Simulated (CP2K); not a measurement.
**SO3 (sulfur trioxide) at PM6**

Aim: the vertical electron affinity of SO3 (sulfur trioxide) at PM6, from 2 runs. 

The calculation is run with CP2K 2026.2.

9 further runs of the same task are left out: 6 that didn't finish, 3 set aside as unsound or not needed.

### Step 1. The molecule

The species is SO3 (4 atoms), meant as a singlet with charge 0. As SMILES, `O=S(=O)=O`. Geometry: relaxed at PBE0-D4/def2-TZVP.

Bond lengths: O1–S2 1.420 Å, S2–O3 1.419 Å, S2–O4 1.419 Å. Angles: O1–S2–O3 120.0°, O1–S2–O4 120.0°, O3–S2–O4 120.0°.

### Step 2. The energy at PM6

Input file molecule.pdb:

```
HETATM    1 O    MOL A   1      -1.122  -0.685   0.537  1.00  0.00           O
HETATM    2 S    MOL A   1       0.000   0.000   0.000  1.00  0.00           S
HETATM    3 O    MOL A   1       1.309  -0.328   0.440  1.00  0.00           O
HETATM    4 O    MOL A   1      -0.187   1.012  -0.977  1.00  0.00           O
END
```

Input file qs.inp:

```
&force_eval
 method Quickstep
 &dft
  charge 0
  multiplicity 1
  # Quickstep
  &qs
   method PM6
   eps_default 1.0E-10
   &se
    &coulomb
     cutoff [angstrom] 50
     rc_range [angstrom] 0
    &end coulomb
    &exchange
     cutoff [angstrom] 50
     rc_range [angstrom] 0
    &end exchange
   &end se
  &end qs
  &poisson
   periodic NONE
   poisson_solver ANALYTIC
  &end poisson
  # SCF settings
  &scf
   scf_guess ATOMIC
   eps_scf 1.0E-06
   max_scf 80
   added_mos 8
   &diagonalization
    algorithm STANDARD
   &end diagonalization
   &mixing
    method DIRECT_P_MIXING
    alpha 0.4
   &end mixing
  &end scf
  &print
   &moments
    periodic F
    reference COM
    max_moment 1
   &end moments
   &mo ON
    energies T
    occupation_numbers T
    ndigits 6
    &each
     qs_scf 0
    &end each
    add_last NUMERIC
   &end mo
   &hirshfeld OFF
   &end hirshfeld
  &end print
 &end dft
 # structure
 &subsys
  &cell
   abc [angstrom] 14.4 13.7 13.5
   periodic NONE
  &end cell
  &topology
   coord_file_name molecule.pdb
   coord_file_format PDB
   conn_file_format OFF
   &center_coordinates
   &end center_coordinates
  &end topology
 &end subsys
&end force_eval

&global
 project qs
 run_type ENERGY
 print_level MEDIUM
&end global
```

Started as:

```sh
$ OMP_NUM_THREADS=1 cp2k.psmp qs.inp > qs.out
```

The log of the run:

```text
CP2K| version string:                                       CP2K version 2026.2
[...]
 GLOBAL| Method name                                                        CP2K
[...]
 GLOBAL| Run type                                                         ENERGY
[...]
                             - Atoms:                                          4
[...]
                             - Spherical basis functions:                     21
[...]
 Number of electrons:                                                         24
[...]
     1 P_Mix/Diag. 0.40E+00    0.0     0.95376437       -34.4908727022 -3.45E+01
[...]
    16 DIIS/Diag.  0.18E-07    0.0     0.00000002       -38.5060045180 -1.61E-12
  *** SCF run converged in    16 steps ***
  Core-core repulsion energy [eV]:                           1372.94429094873703
  Core Hamiltonian energy [eV]:                             -1781.48253163418917
  Two-electron integral energy [eV]:                        -1278.52685807424200
  Electronic energy [eV]:                                   -2420.74596067131051
  Total energy [eV]:                                        -1047.80166972257302
  Atomic reference energy [eV]:                              1043.75221723265963
  Heat of formation [kcal/mol]:                               -93.38260023533577
[...]
 SE_DIPOLE| Moment [Debye]         -0.00093692      -0.00562763       0.00127717
 SE_DIPOLE| Derivative [a.u.]       0.00000000       0.00000000       0.00000000
 ENERGY| Total FORCE_EVAL ( QS ) energy [hartree]            -38.506004518036164
[...]
```

Wall time 0.3 s (1 thread of Arm Neoverse V1, shared host).

### Step 3. The doublet anion

molecule.pdb is that of step 2.

Input file molecule.inp:

```
&GLOBAL
  PROJECT molecule
  RUN_TYPE ENERGY
  PRINT_LEVEL MEDIUM
&END

&FORCE_EVAL
  METHOD QUICKSTEP
  &DFT
    CHARGE -1
    MULTIPLICITY 2
    LSD T
    &QS
      METHOD PM6
      EPS_DEFAULT 1.0E-10
      &SE
        &COULOMB
          CUTOFF [angstrom] 50
          RC_RANGE [angstrom] 0
        &END
        &EXCHANGE
          CUTOFF [angstrom] 50
          RC_RANGE [angstrom] 0
        &END
      &END
    &END
    &POISSON
      PERIODIC NONE
      POISSON_SOLVER ANALYTIC
    &END
    &SCF
      SCF_GUESS ATOMIC
      EPS_SCF 1.0E-06
      MAX_SCF 80
      ADDED_MOS 8
      &DIAGONALIZATION
        ALGORITHM STANDARD
      &END
      &MIXING
        METHOD DIRECT_P_MIXING
        ALPHA 0.4
      &END
    &END
    &PRINT
      &MOMENTS
        PERIODIC F
        REFERENCE COM
        MAX_MOMENT 1
      &END
      &MO ON
        ENERGIES T
        OCCUPATION_NUMBERS T
        NDIGITS 6
        &EACH
          QS_SCF 0
        &END
        ADD_LAST NUMERIC
      &END
      &HIRSHFELD OFF
      &END
    &END
  &END
  &SUBSYS
    &CELL
      ABC 14.4 13.7 13.5
      PERIODIC NONE
    &END
    &TOPOLOGY
      COORD_FILE_NAME molecule.pdb
      COORD_FILE_FORMAT PDB
      CONN_FILE_FORMAT OFF
      &CENTER_COORDINATES
      &END
    &END
  &END
&END
```

Started as:

```sh
$ OMP_NUM_THREADS=1 cp2k.psmp molecule.inp > molecule.out
```

The log of the run:

```text
CP2K| version string:                                       CP2K version 2026.2
[...]
 GLOBAL| Method name                                                        CP2K
[...]
 GLOBAL| Run type                                                         ENERGY
[...]
                             - Atoms:                                          4
[...]
                             - Spherical basis functions:                     21
[...]
 Number of electrons:                                                         13
[...]
     1 P_Mix/Diag. 0.40E+00    0.0     0.49467929       -34.7454518647 -3.47E+01
[...]
    17 DIIS/Diag.  0.25E-06    0.0     0.00000096       -38.5573553224 -2.70E-11
  *** SCF run converged in    17 steps ***
  Core-core repulsion energy [eV]:                           1372.94429094873703
  Core Hamiltonian energy [eV]:                             -1829.40278111411385
  Two-electron integral energy [eV]:                        -1185.48101201472014
  Electronic energy [eV]:                                   -2422.14328712147380
  Total energy [eV]:                                        -1049.19899617273677
  Atomic reference energy [eV]:                              1043.75221723265963
  Heat of formation [kcal/mol]:                              -125.60571622914571
[...]
 SE_DIPOLE| Moment [Debye]         -0.00199165      -0.00435865       0.00325080
 SE_DIPOLE| Derivative [a.u.]       0.00000000       0.00000000       0.00000000
 ENERGY| Total FORCE_EVAL ( QS ) energy [hartree]            -38.557355322446909
[...]
```

Wall time 0.32 s (1 thread of Arm Neoverse V1, shared host).

### Step 4. What came out

Level: PM6.

```
                                         quantity            value
                        singlet SO3: total energy     -38.50600 Eh
                       singlet SO3: dipole moment           0.01 D
                         singlet SO3: HOMO energy        -12.22 eV
                         singlet SO3: LUMO energy         -1.12 eV
                       singlet SO3: HOMO–LUMO gap         11.11 eV
                   singlet SO3: heat of formation   -93.4 kcal/mol
                      doublet anion: total energy     -38.55736 Eh
doublet anion: HOMO energy (highest over α and β)         -1.70 eV
 doublet anion: LUMO energy (lowest over α and β)          5.89 eV
                 doublet anion: heat of formation  -125.6 kcal/mol
vertical electron affinity (to the doublet anion)         1.397 eV
```

**Reading.** At fixed nuclei the extra electron is bound by 1.40 eV (32 kcal/mol). A minimal valence basis can't be trusted even for the sign of an electron affinity.
